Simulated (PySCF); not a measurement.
PySCF input (M06-2X/def2-TZVPD):

```python
from pyscf import gto, scf, dft

mol = gto.M(
    atom='''
    O    -1.26170112    0.44861239   -0.01279754
    S    -0.01151049   -0.41288437   -0.00531408
    O     1.28472211    0.37715635    0.02342570
    ''',
    basis='def2-tzvpd',
    charge=-1,
    spin=1,
    verbose=4,
)

mf = dft.UKS(mol, xc='m062x').density_fit(auxbasis='def2-universal-jkfit')
mf.grids.level = 4
mf.conv_tol = 1e-9
mf.max_cycle = 100
mf.max_memory = 1500
mf.kernel()
if not mf.converged:
    mf = mf.newton()
    mf.kernel(mf.make_rdm1())
for _ in range(2):
    mo, _, stable, _ = mf.stability(return_status=True)
    if stable:
        break
    mf.kernel(mf.make_rdm1(mo, mf.mo_occ))
mf.analyze()
```

Output from the final SCF cycle to orbital 104 of 126 (the printed gap is from the alpha HOMO to the beta LUMO; the alpha LUMO lies slightly lower):

```
Extra cycle  E= -548.675828991487  delta_E= -4.55e-12  |g|= 6.64e-06  |ddm|= 7.1e-06
converged SCF energy = -548.675828991487  <S^2> = 0.75725852  2S+1 = 2.0072454
uhf_internal: lowest eigs of H = [0.2075505  0.21011461 0.23018075]
<class 'pyscf.df.df_jk.DFUKS'> wavefunction is stable in the internal stability analysis
**** SCF Summaries ****
Total Energy =                        -548.675828991486583
Nuclear Repulsion Energy =             102.518257470414170
One-electron Energy =                 -968.887180417074092
Two-electron Energy =                  317.693093955173424
Two-electron Coulomb Energy =          360.733172253509792
DFT Exchange-Correlation Energy =      -43.040078298336347
HOMO-LUMO gap [eV] =                     4.710258643545536
**** MO energy ****
                             alpha | beta                alpha | beta
MO #1   energy= -89.781076939729   | -89.7755728537248  occ= 1 | 1
MO #2   energy= -19.3968342889526  | -19.3913929253131  occ= 1 | 1
MO #3   energy= -19.3968191020394  | -19.3913710056547  occ= 1 | 1
MO #4   energy= -8.12143566036723  | -8.1195470045046   occ= 1 | 1
MO #5   energy= -6.04558675231535  | -6.03929817319426  occ= 1 | 1
MO #6   energy= -6.04097402224553  | -6.03714259985575  occ= 1 | 1
MO #7   energy= -6.03875464677633  | -6.03020033252152  occ= 1 | 1
MO #8   energy= -0.950109203539569 | -0.933907421328492 occ= 1 | 1
MO #9   energy= -0.865778683480258 | -0.848054451498996 occ= 1 | 1
MO #10  energy= -0.480144009173031 | -0.450322421983614 occ= 1 | 1
MO #11  energy= -0.295602860272809 | -0.283764284852282 occ= 1 | 1
MO #12  energy= -0.295350657773786 | -0.275371593625977 occ= 1 | 1
MO #13  energy= -0.286493063395936 | -0.249069346141639 occ= 1 | 1
MO #14  energy= -0.195527119301172 | -0.145690182807172 occ= 1 | 1
MO #15  energy= -0.153845419183306 | -0.133255628095842 occ= 1 | 1
MO #16  energy= -0.138262498458549 | -0.123661114023641 occ= 1 | 1
MO #17  energy= -0.0171237386993752 | 0.155975075160513  occ= 1 | 0
MO #18  energy= 0.153280044699892  | 0.156796300930216  occ= 0 | 0
MO #19  energy= 0.153961446339549  | 0.158243161439826  occ= 0 | 0
MO #20  energy= 0.170877448662036  | 0.172956266311487  occ= 0 | 0
MO #21  energy= 0.176915931415427  | 0.194122377135481  occ= 0 | 0
MO #22  energy= 0.228865108135427  | 0.22682588586748   occ= 0 | 0
MO #23  energy= 0.246888446063831  | 0.249557168538798  occ= 0 | 0
MO #24  energy= 0.250631571995895  | 0.255547535887918  occ= 0 | 0
MO #25  energy= 0.282217597381419  | 0.276906760731989  occ= 0 | 0
MO #26  energy= 0.286868361742313  | 0.29434474150835   occ= 0 | 0
MO #27  energy= 0.299332967517824  | 0.300748063845966  occ= 0 | 0
MO #28  energy= 0.306838880642858  | 0.312807792537702  occ= 0 | 0
MO #29  energy= 0.309121867619416  | 0.31459506610328   occ= 0 | 0
MO #30  energy= 0.388345148442653  | 0.384903677579272  occ= 0 | 0
MO #31  energy= 0.408370278365602  | 0.400516081355751  occ= 0 | 0
MO #32  energy= 0.438134889386314  | 0.42897320557145   occ= 0 | 0
MO #33  energy= 0.442961833300085  | 0.441413964361143  occ= 0 | 0
MO #34  energy= 0.463395249903041  | 0.464465481746091  occ= 0 | 0
MO #35  energy= 0.479599081306238  | 0.478952031962447  occ= 0 | 0
MO #36  energy= 0.48673364083529   | 0.483074885664891  occ= 0 | 0
MO #37  energy= 0.566044980557976  | 0.562840196564608  occ= 0 | 0
MO #38  energy= 0.587929367479031  | 0.587057673107919  occ= 0 | 0
MO #39  energy= 0.613784377155947  | 0.608944636814955  occ= 0 | 0
MO #40  energy= 0.623980547827537  | 0.610109232538812  occ= 0 | 0
MO #41  energy= 0.646575950043329  | 0.641614433537294  occ= 0 | 0
MO #42  energy= 0.663123398150951  | 0.663666146557431  occ= 0 | 0
MO #43  energy= 0.670113032837223  | 0.66667764424575   occ= 0 | 0
MO #44  energy= 0.711249503699066  | 0.710821255823262  occ= 0 | 0
MO #45  energy= 0.711756968105142  | 0.722311723206389  occ= 0 | 0
MO #46  energy= 0.71837440999521   | 0.72591611136439   occ= 0 | 0
MO #47  energy= 0.744395586055993  | 0.743188640475642  occ= 0 | 0
MO #48  energy= 0.750649707740105  | 0.751776053615294  occ= 0 | 0
MO #49  energy= 0.792406375853748  | 0.807704203239264  occ= 0 | 0
MO #50  energy= 0.830851859407766  | 0.850734449480725  occ= 0 | 0
MO #51  energy= 0.848278839061567  | 0.854365003332142  occ= 0 | 0
MO #52  energy= 0.883710685887445  | 0.883127273632472  occ= 0 | 0
MO #53  energy= 0.964265532386477  | 0.971662526567407  occ= 0 | 0
MO #54  energy= 1.03184009578375   | 1.02950376764296   occ= 0 | 0
MO #55  energy= 1.03561468848721   | 1.03971658925591   occ= 0 | 0
MO #56  energy= 1.03865905399267   | 1.04516321491202   occ= 0 | 0
MO #57  energy= 1.05569836129485   | 1.05480226227436   occ= 0 | 0
MO #58  energy= 1.09997047411454   | 1.10504913885904   occ= 0 | 0
MO #59  energy= 1.12551001482282   | 1.12831527848322   occ= 0 | 0
MO #60  energy= 1.12552200935504   | 1.12919633537693   occ= 0 | 0
MO #61  energy= 1.19089286333402   | 1.19557973520192   occ= 0 | 0
MO #62  energy= 1.26677926285262   | 1.26933672695766   occ= 0 | 0
MO #63  energy= 1.27397378310499   | 1.27549038208756   occ= 0 | 0
MO #64  energy= 1.73777497323514   | 1.75352877770771   occ= 0 | 0
MO #65  energy= 1.74425991327614   | 1.76665563704285   occ= 0 | 0
MO #66  energy= 1.78527494527747   | 1.78581035266576   occ= 0 | 0
MO #67  energy= 1.81010201710722   | 1.82933803927428   occ= 0 | 0
MO #68  energy= 1.81422713087559   | 1.82966207147823   occ= 0 | 0
MO #69  energy= 1.81879530476724   | 1.84338459474994   occ= 0 | 0
MO #70  energy= 1.86782349785828   | 1.8737823133265    occ= 0 | 0
MO #71  energy= 1.95979548625908   | 1.98005504928844   occ= 0 | 0
MO #72  energy= 2.00557707793932   | 2.00858838370957   occ= 0 | 0
MO #73  energy= 2.01937065312958   | 2.02184331145554   occ= 0 | 0
MO #74  energy= 2.02193242160198   | 2.03379933635177   occ= 0 | 0
MO #75  energy= 2.03691090806114   | 2.05397172211857   occ= 0 | 0
MO #76  energy= 2.06873140347609   | 2.11604457173397   occ= 0 | 0
MO #77  energy= 2.12033142233409   | 2.1272327890917    occ= 0 | 0
MO #78  energy= 2.21163794596779   | 2.22579050482871   occ= 0 | 0
MO #79  energy= 2.23972123051544   | 2.24196932206393   occ= 0 | 0
MO #80  energy= 2.26473809988493   | 2.28024834620505   occ= 0 | 0
MO #81  energy= 2.46653434716079   | 2.47314269864734   occ= 0 | 0
MO #82  energy= 2.56851207569125   | 2.57985637373933   occ= 0 | 0
MO #83  energy= 2.5753080817421    | 2.59015249530048   occ= 0 | 0
MO #84  energy= 2.5847815920772    | 2.59269872239274   occ= 0 | 0
MO #85  energy= 2.58512789474054   | 2.60018654602684   occ= 0 | 0
MO #86  energy= 2.69957459697762   | 2.70380944292757   occ= 0 | 0
MO #87  energy= 2.84611992083908   | 2.8555433106269    occ= 0 | 0
MO #88  energy= 2.89703112590722   | 2.91257757447317   occ= 0 | 0
MO #89  energy= 3.13868454397999   | 3.16139315530736   occ= 0 | 0
MO #90  energy= 3.17764216173397   | 3.19783906561553   occ= 0 | 0
MO #91  energy= 3.22278794296123   | 3.22946796021752   occ= 0 | 0
MO #92  energy= 3.31230651006967   | 3.31761481383766   occ= 0 | 0
MO #93  energy= 3.3166569915043    | 3.32174480745557   occ= 0 | 0
MO #94  energy= 3.35685068657857   | 3.36262166680645   occ= 0 | 0
MO #95  energy= 3.77832617313462   | 3.7873765020067    occ= 0 | 0
MO #96  energy= 4.21932481646899   | 4.22873465583228   occ= 0 | 0
MO #97  energy= 5.3884275532653    | 5.39077712288549   occ= 0 | 0
MO #98  energy= 5.40402899509694   | 5.40996473649436   occ= 0 | 0
MO #99  energy= 5.40480308669091   | 5.41073088518315   occ= 0 | 0
MO #100 energy= 5.40513227943562   | 5.41198901495434   occ= 0 | 0
MO #101 energy= 5.40619151312036   | 5.4127025487098    occ= 0 | 0
MO #102 energy= 5.43898507240357   | 5.43979659960742   occ= 0 | 0
MO #103 energy= 5.45880485826073   | 5.45969835574297   occ= 0 | 0
MO #104 energy= 5.5181649247837    | 5.51971040123344   occ= 0 | 0
```
